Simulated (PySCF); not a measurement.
The aim was a calculation of C$_{2}$H$_{6}$O, triplet, at the geometry of the source list (a higher spin typed on purpose: for a closed-shell molecule this is an excited state) with PySCF with CCSD/6-31G.

Input for PySCF:
```python
from pyscf import gto, scf, cc

mol = gto.M(
    atom='''
C     1.166400    0.054900   -0.080300
O    -0.035400    0.252900   -0.778300
C    -1.170100   -0.028400   -0.001100
H     1.269100   -0.987300    0.248000
H     1.227500    0.706800    0.800500
H     1.971500    0.299500   -0.769600
H    -1.176000   -1.074500    0.331000
H    -2.035400    0.156600   -0.633700
H    -1.217600    0.619600    0.883400
''',
    basis='6-3g',
    charge=0,
    spin=2,
    verbose=3,
)

mf = scf.UHF(mol)
mf.kernel()

mycc = cc.CCSD(mf)
mycc.kernel()
print('E(CCSD) = %.10f' % mycc.e_tot)
mf.analyze()
```

It wrote (shortened):

```
Traceback (most recent call last):
  File "site-packages/pyscf/gto/basis/__init__.py", line 695, in load
  File "site-packages/basis_set_exchange/api.py", line 213, in get_basis
  File "site-packages/basis_set_exchange/api.py", line 84, in _get_basis_metadata
KeyError: 'Basis set 6-3g does not exist'

During handling of the above exception, another exception occurred:

Traceback (most recent call last):
  File "input.py", line 3, in <module>
  File "site-packages/pyscf/gto/mole.py", line 119, in M
  File "site-packages/pyscf/gto/mole.py", line 2563, in build
  File "site-packages/pyscf/gto/mole.py", line 458, in format_basis
  File "site-packages/pyscf/gto/mole.py", line 493, in converter
  File "site-packages/pyscf/gto/mole.py", line 486, in load
  File "site-packages/pyscf/gto/basis/__init__.py", line 698, in load
pyscf.lib.exceptions.BasisNotFoundError: 6-3g
```

Q: What went wrong, and how is it mended?

A: The basis name is misspelt as 6-3g. The run stops with an error: `pyscf.lib.exceptions.BasisNotFoundError: 6-3g`. Mend: type 6-31G.
```diff
 ''',
-    basis='6-3g',
+    basis='6-31g',
     charge=0,
```
The mended run converges to -154.02603 Eh.
